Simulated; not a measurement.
Bond separation energy, enthalpy at 298 K: 5 cases among organics with oxygen, in kcal/mol, species as SMILES. Each species reacts with one-heavy-atom hydrides (CH4, NH3, H2O and the like) so that every bond between heavy atoms ends in the simplest two-heavy-atom molecule with that bond. Terms: 6-31G* and kin with 6d, 5d where marked; dispersion terms only where a functional's name holds one; frozen cores in correlated levels; non-relativistic; spin-orbit terms left out. CBS(X,Y): correlation extrapolated as X^-3; Hartree-Fock from the larger set. The bracket is a focal-point correction in the basis named. First-principles rows: single points at B3LYP-D3(BJ) geometries, with unscaled harmonic terms from B3LYP/6-31G* at its own minima.

Coupled cluster is a level with limits of its own, used here on species with T1 under 0.025 (0.045 for open shells) and stable references: (a) RI-MP2/CBS(aug-cc-pVTZ,aug-cc-pVQZ)+[CCSD(T)-MP2]/aug-cc-pVTZ; (b) RI-MP2/CBS(cc-pVTZ,cc-pVQZ)+[CCSD(T)-MP2]/cc-pVTZ.

```
species     atoms  coupled cluster  difference of B3LYP/6-31G*  difference of HF/3-21G  difference of B3LYP/STO-3G  difference of B3LYP/cc-pVDZ  difference of PBE0/6-31G*  difference of B3LYP-D3(BJ)/def2-TZVPD (unnamed code + dftd3)  difference of wB97M-V/def2-TZVPD
----------  -----  ---------------  -----------------------------------  -------------------------------  -----------------------------------  ------------------------------------  ----------------------------------  ------------------------------------------------------  -----------------------------------------
c1c(c1)=O       6        -21.8 (b)                                  5.0                             -7.0                                -11.2                                   2.7                                 4.9                                                     2.9                                        2.5
C=CO            7         10.5 (a)                                  1.8                             -0.9                                  5.7                                   2.3                                 2.6                                                     0.9                                        0.9
O=C1CC1         8        -21.1 (b)                                  2.1                             -0.5                                -10.1                                   1.5                                 1.3                                                     2.3                                        2.0
C1O[C@H]1C     10         -3.6 (b)                                 -2.4                            -17.2                                -15.3                                  -3.8                                -2.8                                                    -1.1                                       -0.1
CCOC=O         11         43.9 (b)                                 -0.5                             -1.1                                 -8.6                                  -1.6                                 1.2                                                    -0.5                                        0.1
```

```json
[
 {"level": "B3LYP/6-31G*", "cases": "5", "mean signed difference": "1.20", "mean absolute difference": "2.36", "median absolute difference": "2.10", "largest absolute difference": "5.0"},
 {"level": "HF/3-21G", "cases": "5", "mean signed difference": "-5.34", "mean absolute difference": "5.34", "median absolute difference": "1.10", "largest absolute difference": "17.2"},
 {"level": "B3LYP/STO-3G", "cases": "5", "mean signed difference": "-7.90", "mean absolute difference": "10.18", "median absolute difference": "10.10", "largest absolute difference": "15.3"},
 {"level": "B3LYP/cc-pVDZ", "cases": "5", "mean signed difference": "0.22", "mean absolute difference": "2.38", "median absolute difference": "2.30", "largest absolute difference": "3.8"},
 {"level": "PBE0/6-31G*", "cases": "5", "mean signed difference": "1.44", "mean absolute difference": "2.56", "median absolute difference": "2.60", "largest absolute difference": "4.9"},
 {"level": "B3LYP-D3(BJ)/def2-TZVPD (unnamed code + dftd3)", "cases": "5", "mean signed difference": "0.90", "mean absolute difference": "1.54", "median absolute difference": "1.10", "largest absolute difference": "2.9"},
 {"level": "wB97M-V/def2-TZVPD", "cases": "5", "mean signed difference": "1.08", "mean absolute difference": "1.12", "median absolute difference": "0.90", "largest absolute difference": "2.5"}
]
```

B3LYP/6-31G* lies above in 3 of 5 cases and within 2 kcal/mol in 2; mean signed difference 1.20 kcal/mol, mean absolute 2.36 kcal/mol (2.97 over the 3 cases of up to 8 atoms, 1.45 over the larger). These figures hold for the species listed. A straight line through its differences against the number of atoms has a slope of -1.19 kcal/mol an atom.

How the rows were picked: cases drawn at random among the computed members of the class with clean coupled-cluster diagnostics. The batch they came from held 22 cases of this property in the class: 17 with a tabulated value, 5 with clean coupled cluster alone, 0 with neither, which enter no statistics. The levels are drawn from those run on every case listed, the commonest habits more often. No case is left out for the size of its miss. Left out are saddle points of the reference geometry, anions that the best level run finds unbound, excited spin states, species near biochemistry, 298 K rows of species without real B3LYP wavenumbers, cases with under five habitual levels, runs that failed or that the program found above a lower state of the same kind, table entries that another table contradicts, and a share of species set aside by lot.
